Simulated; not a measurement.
C6H4 was relaxed with B3LYP-D4 (def2-SVP) in these states: neutral quintet, neutral singlet, neutral triplet. The geometries follow in no particular order.

A:

```tsv
atom	x (Å)	y (Å)	z (Å)
C1	-0.6984	-0.1047	1.3766
C2	-1.2241	-0.5090	0.0189
C3	1.3433	0.6214	0.4507
C4	-0.3786	-0.3040	-1.0731
C5	0.5532	0.4444	1.5683
C6	0.8983	0.2458	-0.9437
H7	-0.7307	-0.5864	-2.0710
H8	0.9053	0.7291	2.5680
H9	-2.2194	-0.9388	-0.0924
H10	1.5511	0.4021	-1.8023
```

B:

Cartesian coordinates in Å:
```
C 0.005 -0.886 -0.701
C -1.191 -0.258 -0.395
C 1.121 -0.113 0.090
C -0.910 0.807 0.494
C 1.327 -1.177 -0.721
C 0.473 0.895 0.785
H -1.669 1.481 0.906
H 2.086 -1.850 -1.133
H -2.180 -0.529 -0.767
H 0.937 1.631 1.442
```

C:

```tsv
atom	x (Å)	y (Å)	z (Å)
C1	0.717	-0.754	0.337
C2	0.456	0.469	1.089
C3	0.034	-0.687	-0.850
C4	-0.359	1.290	0.279
C5	0.228	-1.995	-0.243
C6	-0.687	0.581	-0.897
H7	-0.658	2.314	0.509
H8	0.769	-2.877	-0.604
H9	0.837	0.723	2.080
H10	-1.338	0.935	-1.699
```

**Question.** Judge from the bond lengths which geometry belongs to which state (an estimate).

**Answer.** A is the neutral quintet (C1–C3 2.356 Å, C3–C6 1.511 Å, C1–C2 1.511 Å); B is the neutral singlet (C1–C3 1.571 Å, C3–C6 1.386 Å, C1–C2 1.386 Å); C is the neutral triplet (C1–C3 1.371 Å, C3–C6 1.459 Å, C1–C2 1.459 Å).

Time and hardware: 3 timed runs behind this (B3LYP-D4/def2-SVP relaxation; inputs of 10 atoms) needed 17 to 46 s of wall time each, on 4 threads of Arm Neoverse N1. Launch command: `dft run in.yaml --threads 4 --pin off --events-out ev --progress --plain --max-ram 8704MiB`. The hosts were shared with other jobs. The program was a development build.
